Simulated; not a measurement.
Born–Oppenheimer molecular dynamics of AlH$_{6}$N (8 atoms, charge 0, multiplicity 1). It starts at the highest image of a converged band. Of that band: Neighbouring images differ by up to 1.4 eV, so the band resolves the path poorly. A vibrational analysis at the climbing image gives one clearly imaginary mode, 1225i cm⁻¹: a first-order saddle point.

These are results of an electronic-structure code, RKS B3LYP-D4/cc-pVDZ, not measurements.

```json
{
  "ensemble": "NVE (velocity Verlet)",
  "time step": "0.5 fs",
  "steps asked": "200",
  "starting velocities drawn for": "100 K",
  "seed": "4064"
}
```

First frame:

```xyz
8
Properties=species:S:1:pos:R:3
Al 0.024 -0.347 -0.067
H -0.248 0.063 1.722
H 1.416 0.289 -0.486
H -1.359 -0.105 -0.810
N 0.158 -2.051 0.833
H -0.574 -2.760 0.775
H 1.057 -2.510 0.983
H -0.106 -0.926 1.671
```

How far do the bonds stretch over the last three quarters of this one trajectory? (Pairs bonded in most of those frames.)


```
  bond  mean (Å)  spread (Å)  shortest  longest
Al1–H3     1.590       0.031      1.54     1.64
Al1–H4     1.589       0.004      1.58     1.60
Al1–N5     1.797       0.072      1.69     1.91
 H2–H8     0.763       0.009      0.75     0.78
 N5–H6     1.019       0.016      1.00     1.04
 N5–H7     1.019       0.013      1.00     1.04
```

Mean temperature of the second half: 914 K. The conserved energy stayed within 0.082 meV per atom of its start (net change 0.04 meV per atom), so the integration is sound. The kinetic energy rose, since the run started high on the potential surface and went downhill. It ends in pieces (AlH4N + H2), so much of that is their flight and rotation, not heat. A run of 0.1 ps of so small a system gives no equilibrium averages. The orbitals stay closed-shell, which can raise the energy where a bond breaks towards radicals; this wasn't checked here.

Time of the run: 6.2 min on 1 thread of Arm Neoverse V1, with other jobs on the host, peak memory 0.12 GiB.
